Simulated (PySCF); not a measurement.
Isomers of [C4H12N]+.

All values: PBE0/pcSseg-1 (PySCF) at GFN2-xTB geometries, gas phase, one conformer each.

**Question.** Rank by HOMO–LUMO gap, lowest first.
A. `[CH3:1][CH2:2][NH2+:3][CH2:4][CH3:5]` (charge +1) with C1–C2–N3–C4 180°, C2–N3–C4–C5 180°
B. tetramethylammonium (`C[N+](C)(C)C`)
C. `[CH3:1][CH2:2][CH2:3][NH2+:4][CH3:5]` (charge +1) with C1–C2–C3–N4 180°, C2–C3–N4–C5 180°
D. `[CH3:1][NH2+:2][CH:3]([CH3:4])[CH3:5]` (charge +1) with C1–N2–C3–C4 -70°

**Answer.** C (9.48 eV), D (10.44 eV), A (10.61 eV), B (12.33 eV).

All values together:

```json
{"SMILES": "CCC[NH2+]C", "HOMO (eV)": "-13.89", "LUMO (eV)": "-4.41", "lowest IAO charge (e)": "-0.420 (C)", "highest IAO charge (e)": "+0.324 (H)", "lowest Hirshfeld charge (e)": "-0.097 (C)", "highest Hirshfeld charge (e)": "+0.197 (H)"}
{"SMILES": "C[NH2+]C(C)C", "HOMO (eV)": "-14.69", "LUMO (eV)": "-4.25", "lowest IAO charge (e)": "-0.441 (C)", "highest IAO charge (e)": "+0.320 (H)", "lowest Hirshfeld charge (e)": "-0.102 (C)", "highest Hirshfeld charge (e)": "+0.192 (H)"}
{"SMILES": "CC[NH2+]CC", "HOMO (eV)": "-14.87", "LUMO (eV)": "-4.26", "lowest IAO charge (e)": "-0.439 (C)", "highest IAO charge (e)": "+0.316 (H)", "lowest Hirshfeld charge (e)": "-0.098 (C)", "highest Hirshfeld charge (e)": "+0.190 (H)"}
{"SMILES": "C[N+](C)(C)C", "HOMO (eV)": "-16.03", "LUMO (eV)": "-3.70", "lowest IAO charge (e)": "-0.323 (C)", "highest IAO charge (e)": "+0.183 (H)", "lowest Hirshfeld charge (e)": "-0.024 (C)", "highest Hirshfeld charge (e)": "+0.116 (N)"}
```

Conformers: `[CH3:1][CH2:2][CH2:3][NH2+:4][CH3:5]` (charge +1) with C1–C2–C3–N4 180°, C2–C3–N4–C5 180°; `[CH3:1][NH2+:2][CH:3]([CH3:4])[CH3:5]` (charge +1) with C1–N2–C3–C4 -70°; `[CH3:1][CH2:2][NH2+:3][CH2:4][CH3:5]` (charge +1) with C1–C2–N3–C4 180°, C2–N3–C4–C5 180°.

Time and hardware: 4 timed runs behind this (PBE0/pcSseg-1 NMR shielding; inputs of 17 atoms) needed 11 to 15 s of wall time each, on one thread of Arm Neoverse V2 (where recorded). Some hosts were shared, so the times are rough.
